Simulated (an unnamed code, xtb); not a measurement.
**Two structures of FHSi2**

We compare I, a triplet given by its coordinates, with II, a singlet given by its coordinates. Both are isolated molecules in the gas phase, relaxed with PBE0-D4/def2-TZVP.

I (Å):

```yaml
atoms:
  - { symbol: F, position_ang: [0.0081, 0.3295, 0.1623] }
  - { symbol: Si, position_ang: [0.2671, 1.6760, -0.6625] }
  - { symbol: Si, position_ang: [-0.7266, 3.6707, -0.3478] }
  - { symbol: H, position_ang: [1.3037, 1.2554, -1.6518] }
```

Close contacts (Å): F1–Si2 1.60, Si2–Si3 2.25, Si2–H4 1.49.

II (Å):

```xyz
4

F    -0.4243    0.0606    1.3512
Si    2.9221    0.4573   -0.0594
Si    1.1237    0.1380    0.9839
H     1.3581    0.7240   -0.5927
```

Close contacts (Å): F1–Si3 1.59, Si2–Si3 2.10, Si2–H4 1.67, Si3–H4 1.70.

Task: Estimate E(II) − E(I) at the level CCSD(T)/def2-TZVPP.

Result: Calculated at CCSD(T)/def2-TZVPP: E(II) − E(I) = −14.8 kJ/mol, so structure II lies lower.

The same difference at several levels:

```json
{"level": "PBE0-D4/def2-TZVP", "geometry": "PBE0-D4/def2-TZVP", "E(II) − E(I) (kJ/mol)": "0.0", "departure from the last row (kJ/mol)": "+14.8", "job, with rough time for the two": "optimisation, 29 s"}
{"level": "HF/def2-TZVPP", "geometry": "PBE0-D4/def2-TZVP", "E(II) − E(I) (kJ/mol)": "+103.3", "departure from the last row (kJ/mol)": "+118.0", "job, with rough time for the two": "part of the CCSD(T) run"}
{"level": "MP2/def2-TZVPP", "geometry": "PBE0-D4/def2-TZVP", "E(II) − E(I) (kJ/mol)": "−21.9", "departure from the last row (kJ/mol)": "−7.1", "job, with rough time for the two": "part of the CCSD(T) run"}
{"level": "CCSD(T)/def2-TZVPP", "geometry": "PBE0-D4/def2-TZVP", "E(II) − E(I) (kJ/mol)": "−14.8", "departure from the last row (kJ/mol)": "", "job, with rough time for the two": "single point, 24 s"}
```

HF/def2-TZVPP puts the two in the other order. PBE0-D4/def2-TZVP finds them nearly level. The largest departure from CCSD(T)/def2-TZVPP is that of HF/def2-TZVPP, 118.0 kJ/mol. Levels run at GFN2-xTB geometries aren't shown.

With harmonic frequencies from PBE0-D4/def2-TZVP (ideal gas, rigid rotor, one conformer each, 400 K, 1 atm): on the last row, ΔE + ΔZPE = −17.0, ΔH = −16.5, ΔG = −12.3 kJ/mol.

Open shells are spin-unrestricted. The correlated steps freeze 11 core orbitals. ΔG holds the spin degeneracy. Run with the unnamed code; the last row on 2 threads of Arm Neoverse V2 on a shared host.
